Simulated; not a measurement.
System: cubic perovskite KNbO3 (cubic high-temperature phase). Method: PBE-D4 (PAW).

Input:

Input:
```yaml
crystal:
  lattice:
    - [4.0098865689, 0.0, 0.0]
    - [0.0, 4.0098865689, 0.0]
    - [0.0, 0.0, 4.0098865689]
  atoms:
    - { symbol: K, position: [0.0, 0.0, 0.0] }
    - { symbol: Nb, position: [0.5, 0.5, 0.5] }
    - { symbol: O, position: [0.5, 0.0, 0.5] }
    - { symbol: O, position: [0.0, 0.5, 0.5] }
    - { symbol: O, position: [0.5, 0.5, 0.0] }
basis:
  ecutwfc: 520
  ecutrho_ratio: 4
  xc_grid: 2
kpoints:
  mp_grid: { grid: [8, 8, 8] }
  band_path:
    path:
      - [0.0, 0.0, 0.0]
      - [0.0, 0.071429, 0.0]
      - [0.0, 0.142857, 0.0]
      - [0.0, 0.214286, 0.0]
      - [0.0, 0.285714, 0.0]
      - [0.0, 0.357143, 0.0]
      - [0.0, 0.428571, 0.0]
      - [0.0, 0.5, 0.0]
      - [0.071429, 0.5, 0.0]
      - [0.142857, 0.5, 0.0]
      - [0.214286, 0.5, 0.0]
      - [0.285714, 0.5, 0.0]
      - [0.357143, 0.5, 0.0]
      - [0.428571, 0.5, 0.0]
      - [0.5, 0.5, 0.0]
      - [0.454545, 0.454545, 0.0]
      - [0.409091, 0.409091, 0.0]
      - [0.363636, 0.363636, 0.0]
      - [0.318182, 0.318182, 0.0]
      - [0.272727, 0.272727, 0.0]
      - [0.227273, 0.227273, 0.0]
      - [0.181818, 0.181818, 0.0]
      - [0.136364, 0.136364, 0.0]
      - [0.090909, 0.090909, 0.0]
      - [0.045455, 0.045455, 0.0]
      - [0.035714, 0.035714, 0.035714]
      - [0.071429, 0.071429, 0.071429]
      - [0.107143, 0.107143, 0.107143]
      - [0.142857, 0.142857, 0.142857]
      - [0.178571, 0.178571, 0.178571]
      - [0.214286, 0.214286, 0.214286]
      - [0.25, 0.25, 0.25]
      - [0.285714, 0.285714, 0.285714]
      - [0.321429, 0.321429, 0.321429]
      - [0.357143, 0.357143, 0.357143]
      - [0.392857, 0.392857, 0.392857]
      - [0.428571, 0.428571, 0.428571]
      - [0.464286, 0.464286, 0.464286]
      - [0.5, 0.5, 0.5]
      - [0.454545, 0.5, 0.454545]
      - [0.409091, 0.5, 0.409091]
      - [0.363636, 0.5, 0.363636]
      - [0.318182, 0.5, 0.318182]
      - [0.272727, 0.5, 0.272727]
      - [0.227273, 0.5, 0.227273]
      - [0.181818, 0.5, 0.181818]
      - [0.136364, 0.5, 0.136364]
      - [0.090909, 0.5, 0.090909]
      - [0.045455, 0.5, 0.045455]
      - [0.5, 0.5, 0.428571]
      - [0.5, 0.5, 0.357143]
      - [0.5, 0.5, 0.285714]
      - [0.5, 0.5, 0.214286]
      - [0.5, 0.5, 0.142857]
      - [0.5, 0.5, 0.071429]
    npoints: 1
hamiltonian:
  xc: pbe
  dispersion: d4
  pseudopotentials: { kind: paw }
scf:
  occupations: { method: fermi_dirac, width: 0.01 }
  convergence: { dr2_threshold: 0.0000000005 }
output:
  forces: true
  stress: true
  eigenvalues: true
  write_bands: true
```

Output (set-up and result lines):

```
Crystal: 5 atoms, lattice volume = 64.476 Å³
Basis set: ecut = 520 eV, 1743 PW (Γ), exchange–correlation on 60×60×60 points (8 copies of the dense FFT grid, shifted against one another)
Bands: 25, of which v1, the nominal top of the filled ones, is band 20 counted from 1 (19 counted from 0)
Symmetry: 48 space group operations
Space group: Pm-3m (ITA 221), of the structure as read, at distance tolerance 4.0e-5 Å
k-points: 35 of 512
Functional: x = pbe(κ = 0.804, μ = 0.2195149727645171), c = pbe(β = 0.06672455060314922)
SCF iter   1: F=—  HF=-7798.368261 eV  |F-HF|=—  |Δ(HF+E_count)|=         —  Δρ=1.43e-3  dr2=2.26e-4
SCF iter   2: F=—  HF=-7798.368617 eV  |F-HF|=—  |Δ(HF+E_count)|=   3.56e-4  Δρ=7.48e-4  dr2=7.59e-5
  ...
SCF iter   7: F=—  HF=-7798.368506 eV  |F-HF|=—  |Δ(HF+E_count)|=   1.27e-9  Δρ=1.46e-6  dr2=1.89e-9
SCF iter   8: F=-7798.368506 eV  HF=-7798.368506 eV  |F-HF|=3.09e-11  |Δ(HF+E_count)|=  1.09e-10  Δρ=2.28e-7  dr2=4.50e-11
SCF 1 converged in 8 iterations: F = -7798.368506 eV  dr2 = 4.50e-11
SCF converged after 8 iterations
Free energy (F): -7798.368506 eV
Internal energy: -7798.368506 eV  (E = F + TS)
E sigma→0 (E₀):  -7798.368506 eV
Fermi energy:    9.102554 eV
--- Forces (eV/Å), atoms counted from 1 ---
  atom   1  K     -0.00000000     0.00000000     0.00000000
  atom   2  Nb     0.00000000     0.00000000     0.00000000
  atom   3  O      0.00000000    -0.00000000     0.00000000
  atom   4  O      0.00000000     0.00000000     0.00000000
  atom   5  O      0.00000000    -0.00000000    -0.00000000
--- Stress (GPa, compression-positive) ---
        0.000059       0.000000       0.000000
        0.000000       0.000059       0.000000
        0.000000       0.000000       0.000059
  P = ⅓ Tr σ = 0.0001 GPa (0.001 kbar)
```

Note: held by symmetry at 0 K, a high-temperature phase can be a saddle point.
